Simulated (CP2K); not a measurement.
# CHClF2 (difluorochloromethane) at PM3, part 2 of 2

CP2K 2026.2. Earlier steps stand in the parts before.

## Step 3: The triplet

Input file molecule.inp:

```
&GLOBAL
   PROJECT_NAME molecule
   RUN_TYPE ENERGY
   PRINT_LEVEL MEDIUM
&END GLOBAL
&FORCE_EVAL
   METHOD QUICKSTEP
   &DFT
      MULTIPLICITY 3
      LSD T
      # Quickstep
      &QS
         METHOD PM3
         EPS_DEFAULT 1.0E-10
         &SE
            &COULOMB
               CUTOFF [angstrom] 50
               RC_RANGE [angstrom] 0
            &END COULOMB
            &EXCHANGE
               CUTOFF [angstrom] 50
               RC_RANGE [angstrom] 0
            &END EXCHANGE
         &END SE
      &END QS
      &POISSON
         PERIODIC NONE
         POISSON_SOLVER ANALYTIC
      &END POISSON
      &SCF
         SCF_GUESS ATOMIC
         EPS_SCF 1.0E-07
         MAX_SCF 150
         ADDED_MOS 8
         &DIAGONALIZATION
            ALGORITHM STANDARD
         &END DIAGONALIZATION
         &MIXING
            METHOD DIRECT_P_MIXING
            ALPHA 0.4
         &END MIXING
      &END SCF
      &PRINT
         &MOMENTS
            PERIODIC F
            REFERENCE COM
            MAX_MOMENT 1
         &END MOMENTS
         &MO ON
            ENERGIES T
            OCCUPATION_NUMBERS T
            NDIGITS 6
            &EACH
               QS_SCF 0
            &END EACH
            ADD_LAST NUMERIC
         &END MO
         &HIRSHFELD OFF
         &END HIRSHFELD
      &END PRINT
   &END DFT
   &SUBSYS
      # box in angstrom
      &CELL
         ABC 18.4 17.8 18
         PERIODIC NONE
      &END CELL
      &COORD
         F      0.038900    -0.568100     1.222300
         C      0.109400     0.023600     0.028300
         F      0.844200    -0.745900    -0.776900
         Cl    -1.511000     0.208900    -0.640800
         H      0.568600     1.007800     0.125800
      &END COORD
      &TOPOLOGY
         &CENTER_COORDINATES
         &END CENTER_COORDINATES
      &END TOPOLOGY
   &END SUBSYS
&END FORCE_EVAL
```

Launch:

```bash
OMP_NUM_THREADS=1 cp2k.psmp molecule.inp > molecule.out
```

The program printed:

```text
CP2K| version string:                                       CP2K version 2026.2
 CP2K| Input file name                                              molecule.inp

 GLOBAL| Basis set file name                                           BASIS_SET
 GLOBAL| Potential file name                                           POTENTIAL
 GLOBAL| Coordinate file name                                      __STD_INPUT__
 GLOBAL| Method name                                                        CP2K
 GLOBAL| Project name                                                   molecule
 GLOBAL| Run type                                                         ENERGY
 GLOBAL| FFT library                                                       FFTW3
 GLOBAL| Diagonalization library                                       ScaLAPACK
 GLOBAL| Global print level                                               MEDIUM
 GLOBAL| Total number of message passing processes                             1
 GLOBAL| Number of threads for this process                                    1
 GLOBAL| CPU model name                                                  UNKNOWN

 CELL| Volume [angstrom^3]:                                          5895.360000
 CELL| Vector a [angstrom]:      18.400     0.000     0.000   |a| =    18.400000
 CELL| Vector b [angstrom]:       0.000    17.800     0.000   |b| =    17.800000
 CELL| Vector c [angstrom]:       0.000     0.000    18.000   |c| =    18.000000
 CELL| Angle (b,c), alpha [degree]:                                    90.000000
 CELL| Angle (a,c), beta  [degree]:                                    90.000000
 CELL| Angle (a,b), gamma [degree]:                                    90.000000
 CELL| Numerically orthorhombic:                                             YES
 CELL| Periodicity                                                          NONE

 GENERATE|  Preliminary Number of Bonds generated:                             0
 GENERATE|  Achieved consistency in connectivity generation.

                                   2008 - 2015

 SEMIEMPIRICAL|                             Coulomb Integral cutoff/taper values
 SEMIEMPIRICAL| Cutoff [a.u.]                                             94.486
 SEMIEMPIRICAL| Taper  [a.u.]                                             94.486
 SEMIEMPIRICAL| Range  [a.u.]                                              0.000

 SEMIEMPIRICAL|                            Exchange Integral cutoff/taper values
 SEMIEMPIRICAL| Cutoff [a.u.]                                             94.486
 SEMIEMPIRICAL| Taper  [a.u.]                                             94.486
 SEMIEMPIRICAL| Range  [a.u.]                                              0.000

 *** WARNING in qs_environment.F:2191 :: More ADDED_MOs requested for beta ***
 *** spin than available.                                                  ***

 *** WARNING in qs_environment.F:2210 :: More added MOs requested than     ***
 *** available. The full set of unoccupied MOs will be used. Use           ***
 *** 'ADDED_MOS -1' to always use all available MOs and to get rid of this ***
 *** warning.                                                              ***

 ATOMIC KIND INFORMATION

  1. Atomic kind: F                                     Number of atoms:       2

     Orbital Basis Set                                           Fluorine_STO-6G

       Number of orbital shell sets:                                           2
       Number of orbital shells:                                               2
       Number of primitive Cartesian functions:                               12
       Number of Cartesian basis functions:                                    4
       Number of spherical basis functions:                                    4
       Norm type:                                                              2

     AE Potential information for                                       Fluorine
       Gaussian exponent of the core charge distribution:               3.858025
       Electronic configuration (s p d ...):                       2   5   0   0

  2. Atomic kind: C                                     Number of atoms:       1

     Orbital Basis Set                                             Carbon_STO-6G

       Number of orbital shell sets:                                           2
       Number of orbital shells:                                               2
       Number of primitive Cartesian functions:                               12
       Number of Cartesian basis functions:                                    4
       Number of spherical basis functions:                                    4
       Norm type:                                                              2

     AE Potential information for                                         Carbon
       Gaussian exponent of the core charge distribution:               3.373250
       Electronic configuration (s p d ...):                       2   2   0   0

  3. Atomic kind: Cl                                    Number of atoms:       1

     Orbital Basis Set                                           Chlorine_STO-6G

       Number of orbital shell sets:                                           2
       Number of orbital shells:                                               2
       Number of primitive Cartesian functions:                               12
       Number of Cartesian basis functions:                                    4
       Number of spherical basis functions:                                    4
       Norm type:                                                              2

     AE Potential information for                                       Chlorine
       Gaussian exponent of the core charge distribution:               2.040608
       Electronic configuration (s p d ...):                       2   5   0   0

  4. Atomic kind: H                                     Number of atoms:       1

     Orbital Basis Set                                           Hydrogen_STO-6G

       Number of orbital shell sets:                                           1
       Number of orbital shells:                                               1
       Number of primitive Cartesian functions:                                6
       Number of Cartesian basis functions:                                    1
       Number of spherical basis functions:                                    1
       Norm type:                                                              2

     AE Potential information for                                       Hydrogen
       Gaussian exponent of the core charge distribution:              12.500000
       Electronic configuration (s p d ...):                       1   0   0   0

 MOLECULE KIND INFORMATION

 All atoms are their own molecule, skipping detailed information

 TOTAL NUMBERS AND MAXIMUM NUMBERS

  Total number of            - Atomic kinds:                                   4
                             - Atoms:                                          5
                             - Shell sets:                                     9
                             - Shells:                                         9
                             - Primitive Cartesian functions:                 54
                             - Cartesian basis functions:                     17
                             - Spherical basis functions:                     17

  Maximum angular momentum of the orbital basis functions:                     1

 MODULE QUICKSTEP: ATOMIC COORDINATES IN ANGSTROM

   Atom Kind Element         X             Y             Z       Z(eff)     Mass
      1    1 F     9      9.572300      8.200950      9.999600   7.0000  18.9984
      2    2 C     6      9.642800      8.792650      8.805600   4.0000  12.0107
      3    1 F     9     10.377600      8.023150      8.000400   7.0000  18.9984
      4    3 Cl   17      8.022400      8.977950      8.136500   7.0000  35.4530
      5    4 H     1     10.102000      9.776850      8.903100   1.0000   1.0079

 SCF PARAMETERS         Density guess:                                    ATOMIC
                        --------------------------------------------------------
                        max_scf:                                             150
                        max_scf_history:                                       0
                        max_diis:                                              4
                        --------------------------------------------------------
                        eps_scf:                                        1.00E-07
                        eps_scf_history:                                0.00E+00
                        eps_diis:                                       1.00E-01
                        eps_eigval:                                     1.00E-05
                        --------------------------------------------------------
                        level_shift [a.u.]:                             0.000000
                        added MOs                                         3    5
                        --------------------------------------------------------
                        Mixing method:                           DIRECT_P_MIXING
                        --------------------------------------------------------
                        No outer SCF

 PW_GRID| Information for grid number                                          1
 PW_GRID| Cutoff [a.u.]                                                      1.0
 PW_GRID| spherical cutoff:                                                   NO
 PW_GRID|   Bounds   1             -7       7                Points:          15
 PW_GRID|   Bounds   2             -7       7                Points:          15
 PW_GRID|   Bounds   3             -7       7                Points:          15
 PW_GRID| Volume element (a.u.^3)   11.79         Volume (a.u.^3)     39783.8618
 PW_GRID| Grid span                                                    FULLSPACE

 POISSON| Solver                                                        ANALYTIC
 POISSON| Periodicity                                                       NONE

 Extrapolation method: initial_guess

 Spin 1

 Number of electrons:                                                         14
 Number of occupied orbitals:                                                 14
 Number of molecular orbitals:                                                17

 Spin 2

 Number of electrons:                                                         12
 Number of occupied orbitals:                                                 12
 Number of molecular orbitals:                                                17

 Number of orbital functions:                                                 17
 Number of independent orbital functions:                                     17

 SCF WAVEFUNCTION OPTIMIZATION

  Step     Update method      Time    Convergence         Total energy    Change
  ------------------------------------------------------------------------------
     1 P_Mix/Diag. 0.40E+00    0.0     0.45002100       -45.4727912644 -4.55E+01
     2 P_Mix/Diag. 0.40E+00    0.0     0.26141090       -46.5907680259 -1.12E+00
     3 P_Mix/Diag. 0.40E+00    0.0     0.16614928       -47.3754243477 -7.85E-01
     4 P_Mix/Diag. 0.40E+00    0.0     0.14900666       -47.8966418063 -5.21E-01
     5 P_Mix/Diag. 0.40E+00    0.0     0.13337164       -48.2317461891 -3.35E-01
     6 P_Mix/Diag. 0.40E+00    0.0     0.12023609       -48.4432327649 -2.11E-01
     7 P_Mix/Diag. 0.40E+00    0.0     0.10915641       -48.5754625368 -1.32E-01
     8 P_Mix/Diag. 0.40E+00    0.0     0.09952956       -48.6579150172 -8.25E-02
     9 DIIS/Diag.  0.47E-02    0.0     0.33423503       -48.7094690398 -5.16E-02
    10 P_Mix/Diag. 0.40E+00    0.0     0.00925132       -48.8091072501 -9.96E-02
[... 127 lines of further cycles ...]
   138 DIIS/Diag.  0.74E-07    0.0     0.00000011       -48.8096552743 -1.42E-14
   139 DIIS/Diag.  0.73E-07    0.0     0.00000011       -48.8096552743 -7.11E-15
   140 DIIS/Diag.  0.73E-07    0.0     0.00000011       -48.8096552743 -2.84E-14
   141 DIIS/Diag.  0.72E-07    0.0     0.00000010       -48.8096552743 -1.42E-14
   142 DIIS/Diag.  0.72E-07    0.0     0.00000010       -48.8096552743 -4.26E-14
   143 DIIS/Diag.  0.71E-07    0.0     0.00000010       -48.8096552743  0.00E+00
   144 DIIS/Diag.  0.71E-07    0.0     0.00000010       -48.8096552743 -2.84E-14
   145 DIIS/Diag.  0.70E-07    0.0     0.00000010       -48.8096552743 -7.11E-15
   146 DIIS/Diag.  0.70E-07    0.0     0.00000010       -48.8096552743 -1.42E-14
   147 DIIS/Diag.  0.69E-07    0.0     0.00000010       -48.8096552743 -1.42E-14

  *** SCF run converged in   147 steps ***

  Core-core repulsion energy [eV]:                           1595.10135667621853
  Core Hamiltonian energy [eV]:                             -2203.26662718931993
  Two-electron integral energy [eV]:                        -1440.02599012331734
  Electronic energy [eV]:                                   -2923.27962225097826

  Total energy [eV]:                                        -1328.17826557475996

  Atomic reference energy [eV]:                              1327.09779257707100
  Heat of formation [kcal/mol]:                               -24.91630121839740

 MO| ALPHA EIGENVALUES AND OCCUPATION NUMBERS
 MO|
 MO|  Index      Eigenvalue [a.u.]        Eigenvalue [eV]             Occupation
 MO|      1              -2.085807             -56.757691               1.000000
 MO|      2              -1.142551             -31.090396               1.000000
 MO|      3              -0.863854             -23.506673               1.000000
 MO|      4              -0.738271             -20.089366               1.000000
 MO|      5              -0.698480             -19.006613               1.000000
 MO|      6              -0.678971             -18.475736               1.000000
 MO|      7              -0.659322             -17.941076               1.000000
 MO|      8              -0.597408             -16.256298               1.000000
 MO|      9              -0.569042             -15.484411               1.000000
 MO|     10              -0.542593             -14.764716               1.000000
 MO|     11              -0.466738             -12.700597               1.000000
 MO|     12              -0.414172             -11.270198               1.000000
 MO|     13              -0.408571             -11.117784               1.000000
 MO|     14              -0.289923              -7.889193               1.000000
 MO|     15               0.103451               2.815035               0.000000
 MO|     16               0.126216               3.434524               0.000000
 MO|     17               0.128575               3.498713               0.000000
 MO| Sum:                                                              14.000000
 MO| E(Fermi):           -0.289923 a.u.         -7.889193 eV
 MO| Band gap:            0.393373 a.u.         10.704228 eV

 MO| BETA EIGENVALUES AND OCCUPATION NUMBERS
 MO|
 MO|  Index      Eigenvalue [a.u.]        Eigenvalue [eV]             Occupation
 MO|      1              -1.933216             -52.605485               1.000000
 MO|      2              -1.117350             -30.404633               1.000000
 MO|      3              -0.855367             -23.275726               1.000000
 MO|      4              -0.726082             -19.757695               1.000000
 MO|      5              -0.686928             -18.692273               1.000000
 MO|      6              -0.673576             -18.328930               1.000000
 MO|      7              -0.657714             -17.897307               1.000000
 MO|      8              -0.594377             -16.173815               1.000000
 MO|      9              -0.569416             -15.494604               1.000000
 MO|     10              -0.533444             -14.515747               1.000000
 MO|     11              -0.452701             -12.318623               1.000000
 MO|     12              -0.412014             -11.211463               1.000000
 MO|     13              -0.135989              -3.700443               0.000000
 MO|     14               0.069236               1.884014               0.000000
 MO|     15               0.114313               3.110620               0.000000
 MO|     16               0.151320               4.117617               0.000000
 MO|     17               0.153940               4.188932               0.000000
 MO| Sum:                                                              12.000000
 MO| E(Fermi):           -0.412014 a.u.        -11.211463 eV
 MO| Band gap:            0.276025 a.u.          7.511020 eV

 POPULATION ANALYSIS

 # Atom  Element  Kind  Atomic population (alpha,beta)   Net charge  Spin moment
      1     F        1           3.574539     3.562582    -0.137121     0.011957
      3     F        1           3.574510     3.562541    -0.137052     0.011969
      2     C        2           2.381159     1.771005    -0.152164     0.610155
      4     Cl       3           3.983111     2.657454     0.359435     1.325657
      5     H        4           0.486680     0.446418     0.066902     0.040263
 # Total charge and spin        14.000000    12.000000     0.000000

 SE_DIPOLE| Dipole type                                             non-periodic
 SE_DIPOLE| Moment [a.u.]           0.83993787      -0.69875033       0.40059267
 SE_DIPOLE| Moment [Debye]          2.13490891      -1.77604602       1.01820492
 SE_DIPOLE| Derivative [a.u.]       0.00000000       0.00000000       0.00000000

 ENERGY| Total FORCE_EVAL ( QS ) energy [hartree]            -48.809655274285120

 MEMORY| Estimated peak process memory [MiB]                                 138

 -------------------------------------------------------------------------------
 ----                             MULTIGRID INFO                            ----
 -------------------------------------------------------------------------------
 total grid count     :          1806              cutoff [a.u.]            1.00

 -------------------------------------------------------------------------------
 -                                                                             -
 -                                T I M I N G                                  -
 -                                                                             -
 -------------------------------------------------------------------------------
 SUBROUTINE                       CALLS  ASD         SELF TIME        TOTAL TIME
                                MAXIMUM       AVERAGE  MAXIMUM  AVERAGE  MAXIMUM
 CP2K                                 1  1.0    0.003    0.003    0.349    0.349
 qs_energies                          1  2.0    0.000    0.000    0.341    0.341
 scf_env_do_scf                       1  3.0    0.000    0.000    0.340    0.340
 scf_env_do_scf_inner_loop          147  4.0    0.010    0.010    0.340    0.340
 qs_scf_new_mos                     147  5.0    0.002    0.002    0.253    0.253
 calculate_dm_sparse                294  6.0    0.001    0.001    0.166    0.166
 cp_dbcsr_plus_fm_fm_t              294  7.0    0.002    0.002    0.164    0.164
 dbcsr_multiply_generic             294  8.0    0.008    0.008    0.126    0.126
 make_m2s                           588  9.0    0.004    0.004    0.066    0.066
 qs_ks_update_qs_env                147  5.0    0.001    0.001    0.064    0.064
 rebuild_ks_matrix                  147  6.0    0.000    0.000    0.060    0.060
 build_se_fock_matrix               147  7.0    0.002    0.002    0.060    0.060
 build_fock_matrix_coulomb          147  8.0    0.006    0.006    0.050    0.050
 dbcsr_finalize                    5017 10.3    0.013    0.013    0.041    0.041
 qs_diis_b_step                     146  6.0    0.003    0.003    0.034    0.034
 -------------------------------------------------------------------------------

 -------------------------------------------------------------------------------
```

Run time: 0.6 s. Hardware: 1 thread of Arm Neoverse V1, shared host.

## Step 4: Summary of results

This closing draws on all 2 parts.

At PM3:

| quantity | value |
| --- | --- |
| singlet: total energy | -48.94180 Eh |
| singlet: dipole moment | 1.38 D |
| singlet: HOMO energy | -11.36 eV |
| singlet: LUMO energy | 0.05 eV |
| singlet: HOMO–LUMO gap | 11.40 eV |
| singlet: heat of formation | -107.8 kcal/mol |
| triplet: total energy | -48.80966 Eh |
| triplet: dipole moment | 2.96 D |
| triplet: HOMO energy (highest over α and β) | -7.89 eV |
| triplet: LUMO energy (lowest over α and β) | -3.70 eV |
| triplet: heat of formation | -24.9 kcal/mol |
| vertical energy of the triplet above the singlet | 3.596 eV |

What this shows: At this shape the triplet lies 3.60 eV (83 kcal/mol) above the singlet.
